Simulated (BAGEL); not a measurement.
**HF/3-21G (density fitting with cc-pvqz-jkfit) run of C5H12O (SMILES CCCOCC)**

What is the energy change on altering one bond length of C5H12O at HF/3-21G (density fitting with cc-pvqz-jkfit)? 

The calculation is run with BAGEL 1.2.2.

3 further runs of the same task are left out: 3 set aside as unsound or not needed.

## 1. The molecule

The species is C5H12O (18 atoms), meant as a singlet with charge 0. As SMILES, `CCCOCC`. The coordinates come from a PBE0-D4/def2-TZVP relaxation. This is one conformer, not always the lowest.

Some bond lengths: C1–C2 1.519 Å, C2–C3 1.519 Å, C3–O4 1.406 Å, O4–C5 1.406 Å, C5–C6 1.508 Å, C1–H7 1.094 Å, C1–H8 1.094 Å, C1–H9 1.092 Å, C2–H10 1.094 Å, C2–H11 1.095 Å, C3–H12 1.102 Å, C3–H13 1.094 Å, C5–H14 1.099 Å, C5–H15 1.102 Å, C6–H16 1.092 Å, C6–H17 1.092 Å. Some angles: C1–C2–C3 111.5°, C2–C3–O4 114.3°, C3–O4–C5 114.3°, O4–C5–C6 108.5°, C1–C2–H10 109.6°, C1–C2–H11 110.4°, C3–C2–H10 110.0°, C3–C2–H11 108.4°, C2–C1–H7 111.2°, C2–C1–H8 111.3°.

## 2. A single-point energy at HF/3-21G (density fitting with cc-pvqz-jkfit)

File hf.json:

```json
{ "bagel" : [

{
  "title" : "molecule",
  "basis" : "3-21g",
  "df_basis" : "cc-pvqz-jkfit",
  "angstrom" : true,
  "geometry" : [
    { "atom" : "C", "xyz" : [      -1.699380,      -0.804050,       2.147500 ] },
    { "atom" : "C", "xyz" : [      -0.505310,      -0.720040,       1.212530 ] },
    { "atom" : "C", "xyz" : [      -0.915200,      -0.253020,      -0.173420 ] },
    { "atom" : "O", "xyz" : [       0.128410,      -0.249130,      -1.114870 ] },
    { "atom" : "C", "xyz" : [       1.036530,       0.814610,      -0.967920 ] },
    { "atom" : "C", "xyz" : [       2.003410,       0.782220,      -2.124230 ] },
    { "atom" : "H", "xyz" : [      -2.451980,      -1.500170,       1.766530 ] },
    { "atom" : "H", "xyz" : [      -2.181890,       0.170500,       2.264170 ] },
    { "atom" : "H", "xyz" : [      -1.404650,      -1.146980,       3.141150 ] },
    { "atom" : "H", "xyz" : [       0.242020,      -0.039470,       1.631830 ] },
    { "atom" : "H", "xyz" : [      -0.023740,      -1.698480,       1.119090 ] },
    { "atom" : "H", "xyz" : [      -1.370400,       0.748920,      -0.110820 ] },
    { "atom" : "H", "xyz" : [      -1.676130,      -0.930070,      -0.573880 ] },
    { "atom" : "H", "xyz" : [       1.583010,       0.736090,      -0.017410 ] },
    { "atom" : "H", "xyz" : [       0.488160,       1.769910,      -0.948680 ] },
    { "atom" : "H", "xyz" : [       1.471420,       0.882260,      -3.072250 ] },
    { "atom" : "H", "xyz" : [       2.724160,       1.598770,      -2.041480 ] },
    { "atom" : "H", "xyz" : [       2.551580,      -0.161880,      -2.137820 ] }
  ]
},

{ "title" : "hf" },

{ "title" : "print", "file" : "orbitals.molden", "orbitals" : true }

]}
```

Run with:

```console
$ BAGEL_NUM_THREADS=1 BAGEL hf.json > hf.out
```

The log of the run:

```text
* using 1 threads per process

  ===============================================================
  ===============================================================

  *** Geometry ***

  { "atom" : "C", "xyz" : [     -3.211363,     -1.519434,      4.058187 ] },
  { "atom" : "C", "xyz" : [     -0.954898,     -1.360678,      2.291350 ] },
  { "atom" : "C", "xyz" : [     -1.729477,     -0.478139,     -0.327716 ] },
  { "atom" : "O", "xyz" : [      0.242660,     -0.470787,     -2.106799 ] },
  { "atom" : "C", "xyz" : [      1.958758,      1.539390,     -1.829104 ] },
  { "atom" : "C", "xyz" : [      3.785896,      1.478182,     -4.014213 ] },
  { "atom" : "H", "xyz" : [     -4.633571,     -2.834910,      3.338258 ] },
  { "atom" : "H", "xyz" : [     -4.123175,      0.322198,      4.278661 ] },
  { "atom" : "H", "xyz" : [     -2.654404,     -2.167478,      5.935913 ] },
  { "atom" : "H", "xyz" : [      0.457352,     -0.074587,      3.083712 ] },
  { "atom" : "H", "xyz" : [     -0.044862,     -3.209662,      2.114774 ] },
  { "atom" : "H", "xyz" : [     -2.589681,      1.415254,     -0.209419 ] },
  { "atom" : "H", "xyz" : [     -3.167427,     -1.757578,     -1.084476 ] },
  { "atom" : "H", "xyz" : [      2.991455,      1.391009,     -0.032900 ] },
  { "atom" : "H", "xyz" : [      0.922489,      3.344645,     -1.792745 ] },
  { "atom" : "H", "xyz" : [      2.780581,      1.667230,     -5.805711 ] },
  { "atom" : "H", "xyz" : [      5.147916,      3.021237,     -3.857838 ] },
  { "atom" : "H", "xyz" : [      4.821787,     -0.305909,     -4.039894 ] },

  Number of auxiliary basis functions:     1248

  Since a DF basis is specified, we compute 2- and 3-index integrals:
    o Being stored without compression. Storage requirement is 0.061 GB

  Number of basis functions:       78
  Number of electrons      :       50

    * METHOD: MOLECULE                             2.39

  *** RHF ***

  === Nuclear Repulsion ===
   253.6906919049

      * DIIS with orbital gradients will be used.

  === RHF iteration (3-21g) ===
      0       -269.55509606          0.01566967           0.34
      1       -269.65939204          0.00603844           0.34
      2       -269.67507614          0.00184856           0.34
      3       -269.67663927          0.00032270           0.34
      4       -269.67669451          0.00006173           0.35
      5       -269.67669814          0.00001037           0.34
      6       -269.67669825          0.00000399           0.34
      7       -269.67669827          0.00000108           0.34
      8       -269.67669827          0.00000014           0.34
      9       -269.67669827          0.00000005           0.33
     10       -269.67669827          0.00000002           0.34
     11       -269.67669827          0.00000000           0.34
    * SCF iteration converged.

    * Permanent dipole moment:
           (    0.031058,    -0.394852,    -0.481782) a.u.

    * METHOD: HF                                   4.72

    * METHOD: PRINT                                0.02

  ===============================================================
```

Run time: 7.5 s. Hardware: 1 thread of Arm Neoverse V1, shared host; peak memory 0.26 GiB.

## 3. The distorted shape at the same level

File job.json:

```json
{ "bagel": [

{
  "title": "molecule",
  "basis": "3-21g",
  "df_basis": "cc-pvqz-jkfit",
  "angstrom": true,
  "geometry": [
    { "atom": "C", "xyz": [      -1.855892,      -0.804633,       2.288691 ] },
    { "atom": "C", "xyz": [      -0.661822,      -0.720623,       1.353721 ] },
    { "atom": "C", "xyz": [      -1.071712,      -0.253603,      -0.032229 ] },
    { "atom": "O", "xyz": [       0.128410,      -0.249130,      -1.114870 ] },
    { "atom": "C", "xyz": [       1.036530,       0.814610,      -0.967920 ] },
    { "atom": "C", "xyz": [       2.003410,       0.782220,      -2.124230 ] },
    { "atom": "H", "xyz": [      -2.608492,      -1.500753,       1.907721 ] },
    { "atom": "H", "xyz": [      -2.338402,       0.169917,       2.405361 ] },
    { "atom": "H", "xyz": [      -1.561162,      -1.147563,       3.282341 ] },
    { "atom": "H", "xyz": [       0.085508,      -0.040053,       1.773021 ] },
    { "atom": "H", "xyz": [      -0.180252,      -1.699063,       1.260281 ] },
    { "atom": "H", "xyz": [      -1.526912,       0.748337,       0.030371 ] },
    { "atom": "H", "xyz": [      -1.832642,      -0.930653,      -0.432689 ] },
    { "atom": "H", "xyz": [       1.583010,       0.736090,      -0.017410 ] },
    { "atom": "H", "xyz": [       0.488160,       1.769910,      -0.948680 ] },
    { "atom": "H", "xyz": [       1.471420,       0.882260,      -3.072250 ] },
    { "atom": "H", "xyz": [       2.724160,       1.598770,      -2.041480 ] },
    { "atom": "H", "xyz": [       2.551580,      -0.161880,      -2.137820 ] }
  ]
},

{
  "title": "hf"
},

{
  "title": "print",
  "file": "orbitals.molden",
  "orbitals": true
}

]}
```

Run with:

```console
$ BAGEL_NUM_THREADS=1 BAGEL job.json > job.out
```

The log of the run:

```text
* using 1 threads per process

  ===============================================================
  ===============================================================

  *** Geometry ***

  { "atom" : "C", "xyz" : [     -3.507128,     -1.520536,      4.324999 ] },
  { "atom" : "C", "xyz" : [     -1.250662,     -1.361780,      2.558162 ] },
  { "atom" : "C", "xyz" : [     -2.025242,     -0.479240,     -0.060904 ] },
  { "atom" : "O", "xyz" : [      0.242660,     -0.470787,     -2.106799 ] },
  { "atom" : "C", "xyz" : [      1.958758,      1.539390,     -1.829104 ] },
  { "atom" : "C", "xyz" : [      3.785896,      1.478182,     -4.014213 ] },
  { "atom" : "H", "xyz" : [     -4.929335,     -2.836012,      3.605070 ] },
  { "atom" : "H", "xyz" : [     -4.418939,      0.321097,      4.545474 ] },
  { "atom" : "H", "xyz" : [     -2.950169,     -2.168580,      6.202726 ] },
  { "atom" : "H", "xyz" : [      0.161587,     -0.075689,      3.350524 ] },
  { "atom" : "H", "xyz" : [     -0.340627,     -3.210764,      2.381586 ] },
  { "atom" : "H", "xyz" : [     -2.885445,      1.414152,      0.057393 ] },
  { "atom" : "H", "xyz" : [     -3.463191,     -1.758679,     -0.817664 ] },
  { "atom" : "H", "xyz" : [      2.991455,      1.391009,     -0.032900 ] },
  { "atom" : "H", "xyz" : [      0.922489,      3.344645,     -1.792745 ] },
  { "atom" : "H", "xyz" : [      2.780581,      1.667230,     -5.805711 ] },
  { "atom" : "H", "xyz" : [      5.147916,      3.021237,     -3.857838 ] },
  { "atom" : "H", "xyz" : [      4.821787,     -0.305909,     -4.039894 ] },

  Number of auxiliary basis functions:     1248

  Since a DF basis is specified, we compute 2- and 3-index integrals:
    o Being stored without compression. Storage requirement is 0.061 GB

  Number of basis functions:       78
  Number of electrons      :       50

    * METHOD: MOLECULE                             2.32

  *** RHF ***

  === Nuclear Repulsion ===
   246.8675681958

      * DIIS with orbital gradients will be used.

  === RHF iteration (3-21g) ===
      0       -269.52876721          0.01633518           0.31
      1       -269.63565652          0.00744923           0.32
      2       -269.65899546          0.00213247           0.31
      3       -269.66114983          0.00040035           0.31
      4       -269.66123957          0.00008273           0.33
      5       -269.66124726          0.00001840           0.33
      6       -269.66124767          0.00000755           0.32
      7       -269.66124773          0.00000246           0.31
      8       -269.66124774          0.00000058           0.32
      9       -269.66124774          0.00000021           0.32
     10       -269.66124774          0.00000010           0.33
     11       -269.66124774          0.00000002           0.33
     12       -269.66124774          0.00000001           0.32
    * SCF iteration converged.

    * Permanent dipole moment:
           (    0.232537,    -0.354868,    -0.679189) a.u.

    * METHOD: HF                                   4.78

    * METHOD: PRINT                                0.01

  ===============================================================
```

Run time: 7.5 s. Hardware: 1 thread of Arm Neoverse V1, shared host; peak memory 0.26 GiB.

## 4. What came out

Level: HF/3-21G (density fitting with cc-pvqz-jkfit).

```
                                                         quantity          value
                                        first shape: total energy  -269.67670 Eh
                                       first shape: dipole moment         1.59 D
                                         first shape: HOMO energy      -10.78 eV
                                         first shape: LUMO energy        7.09 eV
                                       first shape: HOMO–LUMO gap       17.87 eV
                                    distorted shape: total energy  -269.66125 Eh
                                   distorted shape: dipole moment         2.04 D
                                     distorted shape: HOMO energy      -10.80 eV
                                     distorted shape: LUMO energy        6.75 eV
                                   distorted shape: HOMO–LUMO gap       17.55 eV
energy change with the C3–O4 bond stretched from 1.406 to 1.616 Å       0.420 eV
```

**Reading.** With the C3–O4 bond stretched from 1.406 to 1.616 Å the energy rises by 0.42 eV (40.6 kJ/mol). The first shape isn't relaxed at this level, so the change isn't measured from a minimum.
